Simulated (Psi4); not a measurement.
# U-revB3LYP/cc-pVQZ (density fitting) run of BNH2 (SMILES B[N])

What is the energy change on altering one bond length of BNH2 at U-revB3LYP/cc-pVQZ (density fitting)? Input form: a Python script.

Program for the calculation: Psi4 1.11.

2 further runs of the same task are left out: 2 set aside as unsound or not needed.

## (1) The system as given

The species is BNH2 (4 atoms), meant as a triplet with charge 0. SMILES: `B[N]`. The coordinates come from a GFN2-xTB relaxation.

Bond lengths: B1–N2 1.312 Å, B1–H3 1.184 Å, B1–H4 1.184 Å. Angles: N2–B1–H3 118.7°, N2–B1–H4 118.7°, H3–B1–H4 122.6°.

## (2) Energy and one-electron properties at U-revB3LYP/cc-pVQZ (density fitting)

File bh2n.py:

```python
import psi4

psi4.set_memory(1600000000)
psi4.set_num_threads(1)
psi4.core.set_output_file('psi4.out', False)

mol = psi4.geometry("""
0 3
B
N 1 1.311904
H 1 1.184179 2 118.71318
H 1 1.184187 3 122.57402 2 179.99791
""")

options = {'basis': 'cc-pVQZ', 'reference': 'uks'}
psi4.set_options(options)

e, wfn = psi4.energy("revb3lyp", molecule=mol, return_wfn=True)
psi4.oeprop(wfn, "MULTIPOLE(3)", "WIBERG_LOWDIN_INDICES")
print(f'total energy {e:.8f} hartree = {e * 27.211386:.5f} eV')
```

Command:

```bash
python bh2n.py
```

psi4.out:

```text
[...]
  Running in c1 symmetry.
[...]
  Nuclear repulsion =   22.289474237508600
[...]
  Multiplicity = 3
[...]
  Nalpha       = 8
  Nbeta        = 6
[...]
    Number of basis functions: 170
[...]
   @DF-UKS iter   1:   -80.50770655195791   -5.50741e-01   2.64809e-03 DIIS/ADIIS
[...]
   @DF-UKS iter   7:   -80.61708244468886   -9.10603e-07   8.87421e-07 DIIS
[...]
   @S^2 Observed:                2.005522985E+00
[...]
    Orbital Energies [Eh]
    ---------------------
    Alpha Occupied:
       1A    -14.366022     2A     -6.756496     3A     -0.878144
       4A     -0.495504     5A     -0.442378     6A     -0.385546
       7A     -0.372475     8A     -0.284041
    Alpha Virtual:
       9A     -0.032456    10A      0.063880    11A      0.083907
      12A      0.091936    13A      0.111276    14A      0.133240
      15A      0.165742    16A      0.236222    17A      0.237185
      18A      0.313443    19A      0.324286    20A      0.346315
      21A      0.360591    22A      0.390214    23A      0.418672
      24A      0.461316    25A      0.515553    26A      0.577483
[...]
  @DF-UKS Final Energy:   -80.61708244468886
   => Energetics <=
    Nuclear Repulsion Energy =             22.2894742375085997
    One-Electron Energy =                -152.0442625494138724
    Two-Electron Energy =                  58.5062373994253306
    DFT Exchange-Correlation Energy =      -9.3685315322089266
    Empirical Dispersion Energy =           0.0000000000000000
    VV10 Nonlocal Energy =                  0.0000000000000000
    Total Energy =                        -80.6170824446888616
[...]
 Multipole Moments:
 ------------------------------------------------------------------------------------
     Multipole            Electronic (a.u.)      Nuclear  (a.u.)        Total (a.u.)
 ------------------------------------------------------------------------------------
 L = 1.  Multiply by 2.5417464519 to convert [e a0] to [Debye]
 Dipole X            :          0.0000480           -0.0000329            0.0000152
 Dipole Y            :          0.0000129           -0.0000097            0.0000031
 Dipole Z            :          1.1388409           -1.6557274           -0.5168865
 Magnitude           :                                                    0.5168865
 L = 2.  Multiply by 1.3450342976 to convert [e a0^2] to [Debye ang]
 Quadrupole XX       :         -8.4793089            0.0000000           -8.4793089
 Quadrupole XY       :         -0.0001565            0.0001350           -0.0000215
[...]
```

On the terminal:

```text
total energy -80.61708244 hartree = -2193.70255 eV
```

It took 6.6 s on 1 thread of INTEL XEON PLATINUM 8581C at 2.30GHz (Emerald Rapids), shared host; peak memory 0.68 GiB.

## (3) The distorted shape at the same level

File bh2n.xyz:

```xyz
4
BH2N
B     -1.113274     0.204819    -0.745536
N      1.041780    -0.191660     0.697680
H     -2.134444    -0.275751    -0.387006
H     -1.026634     0.857299    -1.729946
```

File run.py:

```python
import psi4

psi4.set_memory(1600000000)
psi4.set_num_threads(1)
psi4.set_output_file('output.dat', False)

with open('bh2n.xyz') as f:
    atoms = ''.join(f.readlines()[2:])
geom = psi4.geometry('0 3\n' + atoms + '')

psi4.set_options({
    'basis': 'cc-pVQZ',
    'reference': 'uks',
})

energy_value, wavefunction = psi4.energy('revb3lyp', return_wfn=True)
psi4.oeprop(wavefunction, 'MULTIPOLE(3)', 'WIBERG_LOWDIN_INDICES', title='REVB3LYP')
print(f'total energy {energy_value:.8f} hartree = {energy_value * 27.211386:.5f} eV')
```

Command:

```bash
python run.py
```

output.dat:

```text
[...]
  Running in c1 symmetry.
[...]
  Nuclear repulsion =   13.989020398436971
[...]
  Multiplicity = 3
[...]
  Nalpha       = 8
  Nbeta        = 6
[...]
    Number of basis functions: 170
[...]
   @DF-UKS iter   1:   -80.43555109072858   -9.46846e-01   1.70585e-03 DIIS/ADIIS
[...]
   @DF-UKS iter  11:   -80.49555549494838   -3.03446e-07   3.01983e-07 DIIS
[...]
   @S^2 Observed:                2.466192657E+00
[...]
    Orbital Energies [Eh]
    ---------------------
    Alpha Occupied:
       1A    -14.385119     2A     -6.818265     3A     -0.764629
       4A     -0.514637     5A     -0.388875     6A     -0.318012
       7A     -0.316892     8A     -0.307965
    Alpha Virtual:
       9A     -0.094593    10A     -0.075409    11A      0.078766
      12A      0.099162    13A      0.105046    14A      0.128852
      15A      0.147150    16A      0.163472    17A      0.250151
      18A      0.273822    19A      0.286496    20A      0.327187
      21A      0.329421    22A      0.379047    23A      0.392219
      24A      0.397797    25A      0.467635    26A      0.515101
[...]
  @DF-UKS Final Energy:   -80.49555549494838
   => Energetics <=
    Nuclear Repulsion Energy =             13.9890203984369705
    One-Electron Energy =                -135.6357805503033092
    Two-Electron Energy =                  50.3521174809795866
    DFT Exchange-Correlation Energy =      -9.2009128240616302
    Empirical Dispersion Energy =           0.0000000000000000
    VV10 Nonlocal Energy =                  0.0000000000000000
    Total Energy =                        -80.4955554949483911
[...]
 Multipole Moments:
 ------------------------------------------------------------------------------------
     Multipole            Electronic (a.u.)      Nuclear  (a.u.)        Total (a.u.)
 ------------------------------------------------------------------------------------
 L = 1.  Multiply by 2.5417464519 to convert [e a0] to [Debye]
 Dipole X            :          1.2224140           -1.8757402           -0.6533262
 Dipole Y            :         -0.2248769            0.3450725            0.1201956
 Dipole Z            :          0.8186726           -1.2561947           -0.4375221
 Magnitude           :                                                    0.7954293
 L = 2.  Multiply by 1.3450342976 to convert [e a0^2] to [Debye ang]
 Quadrupole XX       :        -79.1927456           69.0185152          -10.1742304
 Quadrupole XY       :          9.8544461          -10.0533080           -0.1988619
[...]
```

The script printed:

```text
total energy -80.49555549 hartree = -2190.39563 eV
```

It took 7.8 s on 1 thread of INTEL XEON PLATINUM 8581C at 2.30GHz (Emerald Rapids), shared host; peak memory 0.62 GiB.

## (4) Summary of results

At U-revB3LYP/cc-pVQZ (density fitting):

```
                                                         quantity         value
                                        first shape: total energy  -80.61708 Eh
                                       first shape: dipole moment        1.31 D
                  first shape: HOMO energy (highest over α and β)      -7.73 eV
                   first shape: LUMO energy (lowest over α and β)      -5.71 eV
                                                first shape: ⟨S²⟩         2.006
                                    distorted shape: total energy  -80.49556 Eh
                                   distorted shape: dipole moment        2.02 D
              distorted shape: HOMO energy (highest over α and β)      -6.64 eV
               distorted shape: LUMO energy (lowest over α and β)      -3.17 eV
                                            distorted shape: ⟨S²⟩         2.466
energy change with the B1–N2 bond stretched from 1.312 to 2.624 Å      3.307 eV
```

**Reading.** With the B1–N2 bond stretched from 1.312 to 2.624 Å the energy rises by 3.31 eV (319 kJ/mol). The first shape isn't relaxed at this level, so the change isn't measured from a minimum. ⟨S²⟩ (distorted shape) is 2.47 where a pure triplet has 2.00: the reference is spin-contaminated.
